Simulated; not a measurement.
Nudged elastic band run: BFH4

Input:

```yaml
crystal:
  periodic: [false, false, false]
  atoms:
    - { symbol: B, position_ang: [-0.008724, 0.422562, 0.038416] }
    - { symbol: F, position_ang: [-0.02092, 0.928796, 1.262497] }
    - { symbol: H, position_ang: [1.063077, 0.252624, -0.486453] }
    - { symbol: H, position_ang: [-1.070923, 0.185869, -0.480078] }
    - { symbol: H, position_ang: [0.075307, -2.294976, 0.610277] }
    - { symbol: H, position_ang: [0.073583, -2.020775, 1.319541] }
basis:
  gaussian: { orbitals: def2-SVPD }
hamiltonian:
  xc: pbe0
  dispersion: d4
neb:
  order_check: false
  images: 7
  f_tol: 0.03
  max_iterations: 60
  final_atoms:
    - { symbol: B, position_ang: [0.01458552, -0.36246066, -0.29584138] }
    - { symbol: F, position_ang: [0.01348616, -0.067325, 1.7122306] }
    - { symbol: H, position_ang: [1.03791185, 0.23345588, -0.51296218] }
    - { symbol: H, position_ang: [-1.04616792, 0.16762435, -0.50397491] }
    - { symbol: H, position_ang: [0.05318398, -1.5675148, -0.18185695] }
    - { symbol: H, position_ang: [0.03840041, -0.92967977, 2.04660482] }
  initial_path:
    images:
      - { positions_ang: [[-0.008724, 0.422562, 0.038416], [-0.02092, 0.928796, 1.262497], [1.063077, 0.252624, -0.486453], [-1.070923, 0.185869, -0.480078], [0.075307, -2.294976, 0.610277], [0.073583, -2.020775, 1.319541]] }
      - { positions_ang: [[-0.00679767, 0.3181893, 0.03025882], [-0.0159111, 0.69216129, 1.36578061], [1.05466541, 0.19337297, -0.5121415], [-1.06108317, 0.14209656, -0.50733535], [0.07263911, -2.07464819, 0.57176838], [0.06788742, -1.79707192, 1.31586904]] }
      - { positions_ang: [[-0.00487134, 0.2138166, 0.02210164], [-0.0109022, 0.45552657, 1.46906421], [1.04625382, 0.13412193, -0.53783], [-1.05124334, 0.09832412, -0.5345927], [0.06997122, -1.85432038, 0.53325977], [0.06219184, -1.57336884, 1.31219708]] }
      - { positions_ang: [[-0.00294501, 0.10944389, 0.01394446], [-0.0058933, 0.21889186, 1.57234782], [1.03784223, 0.0748709, -0.5635185], [-1.04140351, 0.05455167, -0.56185005], [0.06730333, -1.63399257, 0.49475115], [0.05649626, -1.34966576, 1.30852512]] }
      - { positions_ang: [[-0.00101868, 0.00507119, 0.00578727], [-0.0008844, -0.01774285, 1.67563143], [1.02943064, 0.01561987, -0.589207], [-1.03156368, 0.01077923, -0.5891074], [0.06463543, -1.41366476, 0.45624253], [0.05080068, -1.12596268, 1.30485316]] }
      - { positions_ang: [[0.00288237, -0.08681177, -0.06961989], [0.00270824, -0.03013839, 1.68478122], [1.03155094, 0.07007887, -0.57014579], [-1.03521474, 0.04999051, -0.56782428], [0.06177257, -1.45212727, 0.29671766], [0.04770062, -1.07689195, 1.49029108]] }
      - { positions_ang: [[0.00678342, -0.17869473, -0.14502705], [0.00630088, -0.04253393, 1.69393101], [1.03367124, 0.12453787, -0.55108459], [-1.0388658, 0.08920179, -0.54654115], [0.05890971, -1.49058978, 0.13719279], [0.04460055, -1.02782122, 1.67572899]] }
      - { positions_ang: [[0.01068447, -0.27057769, -0.22043422], [0.00989352, -0.05492947, 1.70308081], [1.03579154, 0.17899687, -0.53202338], [-1.04251686, 0.12841307, -0.52525803], [0.05604684, -1.52905229, -0.02233208], [0.04150048, -0.9787505, 1.8611669]] }
      - { positions_ang: [[0.01458552, -0.36246066, -0.29584138], [0.01348616, -0.067325, 1.7122306], [1.03791185, 0.23345588, -0.51296218], [-1.04616792, 0.16762435, -0.50397491], [0.05318398, -1.5675148, -0.18185695], [0.03840041, -0.92967977, 2.04660482]] }
```

Launched with:

```bash
$ dft run input.yaml --threads 1 --pin off --max-ram 2048MiB --backend cpu --events-out ev --progress --plain --runs-dir out
```

Output, in part (warnings, iteration lines, the closing report on the highest movable image, with atoms numbered from 0):

```
NEB end point (image 0): max|allowed force component| = 8.908e-3 eV/Å (the criterion of neb.relax_end_points is 1.000e-2)
NEB end point (image 8): max|allowed force component| = 5.233e-3 eV/Å (the criterion of neb.relax_end_points is 1.000e-2)
NEB iter   1: max|band force component| = 3.771e0 eV/Å  barrier→ = 2.5051 eV  barrier← = 1.4719 eV  Δτ_max = 0.2000 Å  (199 SCF iters)
NEB iter   2: max|band force component| = 2.644e0 eV/Å  barrier→ = 1.4693 eV  barrier← = 0.4360 eV  Δτ_max = 0.2000 Å  (214 SCF iters)
NEB iter   3: max|band force component| = 3.330e0 eV/Å  barrier→ = 1.7099 eV  barrier← = 0.6766 eV  Δτ_max = 0.0988 Å  (198 SCF iters)
NEB iter   4: max|band force component| = 2.112e0 eV/Å  barrier→ = 1.6910 eV  barrier← = 0.6577 eV  Δτ_max = 0.0865 Å  (185 SCF iters)
NEB iter   5: max|band force component| = 8.946e-1 eV/Å  barrier→ = 1.5085 eV  barrier← = 0.4753 eV  Δτ_max = 0.0521 Å  (184 SCF iters)
NEB iter   6: max|band force component| = 5.288e-1 eV/Å  barrier→ = 1.4455 eV  barrier← = 0.4122 eV  Δτ_max = 0.0435 Å  (187 SCF iters)
NEB iter   7: max|band force component| = 5.007e-1 eV/Å  barrier→ = 1.4186 eV  barrier← = 0.3853 eV  CI = image 5  Δτ_max = 0.0501 Å  (189 SCF iters)
NEB iter   8: max|band force component| = 2.855e-1 eV/Å  barrier→ = 1.4480 eV  barrier← = 0.4147 eV  CI = image 5  Δτ_max = 0.0167 Å  (186 SCF iters)
NEB iter   9: max|band force component| = 1.512e-1 eV/Å  barrier→ = 1.4465 eV  barrier← = 0.4133 eV  CI = image 5  Δτ_max = 0.0150 Å  (190 SCF iters)
NEB iter  10: max|band force component| = 4.570e-2 eV/Å  barrier→ = 1.4461 eV  barrier← = 0.4129 eV  CI = image 5  Δτ_max = 0.0053 Å  (182 SCF iters)
NEB iter  11: max|band force component| = 8.781e-3 eV/Å  barrier→ = 1.4461 eV  barrier← = 0.4129 eV  CI = image 5  Δτ_max = 0.0000 Å  (304 SCF iters)
Total energy: -3450.62884160 eV, -126.8082710085 hartree
Atom 0 at     0.012551    -0.242540     0.011462 Å, force    -0.001560     0.001899    -0.001179 eV/Å
Atom 1 at     0.011533     0.074094     1.626254 Å, force    -0.000128     0.000525    -0.003155 eV/Å
Atom 2 at     1.059583     0.107153    -0.457090 Å, force     0.001074     0.000041     0.001344 eV/Å
Atom 3 at    -1.054993     0.053289    -0.447851 Å, force    -0.000669     0.001236     0.001215 eV/Å
Atom 4 at     0.045852    -1.520197     0.293621 Å, force     0.001090    -0.003871    -0.001697 eV/Å
Atom 5 at     0.036874    -0.997698     1.237805 Å, force     0.000193     0.000169     0.003473 eV/Å
Dipole moment:     0.007098    -0.277100     0.020268 e Å
```

It converged. A vibrational analysis at the climbing image gives one clearly imaginary mode, 1112i cm⁻¹: a first-order saddle point. The orbitals stay closed-shell, which can raise the energy where a bond breaks towards radicals; this wasn't checked here.

Final band (atoms are numbered from 1 in the order of the input):

| image | path coordinate (Å) | energy (kcal/mol) | B1–F2 (Å) | H5–H6 (Å) | B1–H5 (Å) |
| --- | --- | --- | --- | --- | --- |
| 0 | 0.00 | 0.0 | 1.32 | 0.76 | 2.78 |
| 1 | 0.39 | 0.2 | 1.33 | 0.76 | 2.42 |
| 2 | 0.77 | 1.4 | 1.33 | 0.76 | 2.07 |
| 3 | 1.16 | 5.4 | 1.36 | 0.77 | 1.74 |
| 4 | 1.55 | 18.6 | 1.45 | 0.83 | 1.47 |
| 5 | 1.94 | 33.3 | 1.65 | 1.08 | 1.31 |
| 6 | 2.29 | 27.7 | 1.87 | 1.44 | 1.24 |
| 7 | 2.64 | 24.6 | 1.98 | 1.86 | 1.22 |
| 8 | 2.99 | 23.8 | 2.03 | 2.32 | 1.21 |

The run took 110 s on 1 thread of Arm Neoverse V1, with other jobs on the host, peak memory 0.11 GiB.
